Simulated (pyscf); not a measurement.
HC≡N + CH₃• → •HC=N–CH₃, an addition (doublet surface; none broken, C–N formed). Single points on ωB97X-D3(BJ)/def2-SVP structures (PySCF, gas phase). Correlated levels are frozen-core, on RHF or UHF. ΔMP2 is the change of the MP2 total energy from the triple- to the quadruple-zeta basis. Energies in kJ/mol from the separated reactants.

Small-basis levels: PySCF, no dispersion term, spherical d functions. AM1 to PM7: differences of heats of formation from MOPAC, which are fitted to 298 K values and so differ in kind from electronic energies by zero-point and thermal terms. Open shells are spin-unrestricted. 

```json
[
 {"level": "MP2/6-31G*", "barrier": "137.1", "reaction energy": "+12.5"},
 {"level": "SVWN5/6-31G*", "barrier": "-9.0", "reaction energy": "-132.8"},
 {"level": "PBE/6-31G*", "barrier": "28.7", "reaction energy": "-72.2"},
 {"level": "B3LYP/3-21G", "barrier": "41.2", "reaction energy": "-27.9"},
 {"level": "B3LYP/LANL2DZ", "barrier": "50.0", "reaction energy": "-41.7"},
 {"level": "B3LYP/6-31G*", "barrier": "(withheld)", "reaction energy": "-48.2"},
 {"level": "M06-2X/6-31G*", "barrier": "64.3", "reaction energy": "-45.1"},
 {"level": "B3LYP/def2-SVP", "barrier": "(withheld)", "reaction energy": "-50.7"},
 {"level": "PM6", "barrier": "47.0", "reaction energy": "-48.4"},
 {"level": "CCSD(T)/def2-TZVPP + ΔMP2(QZVPP)", "barrier": "(withheld)", "reaction energy": "-20.8"}
]
```

### Question
Some entries are withheld; supply them.

### Answer

- B3LYP/6-31G*, barrier: 53.2
- B3LYP/def2-SVP, barrier: 54.8
- CCSD(T)/def2-TZVPP + ΔMP2(QZVPP), barrier: 77.2

Against the last row the barrier runs from -86.1 (SVWN5/6-31G*) to +59.9 kJ/mol (MP2/6-31G*). At SVWN5/6-31G* this geometry lies under one side, so the entry may be no barrier of that level: it is a single point on another level's saddle. CCSD(T)/def2-TZVPP + ΔMP2(QZVPP) has limits of its own. On the product side the descent ends in a point that may be a rotor saddle (no frequency run), 18.8 kJ/mol over the lowest minimum found and 90.6 kJ/mol under the saddle at ωB97X-D3(BJ)/def2-TZVP. At ωB97X-D3(BJ)/def2-TZVP the barrier from the zero used here is 66.7 kJ/mol. One saddle was located; it need not be the lowest between these sides. The CCSD(T) − MP2 part came from the unnamed code, without density fitting, on the same reference. A UHF reference is spin-contaminated (<S²> of 1.01 at the saddle in 6-31G*), which harms MP2 most.
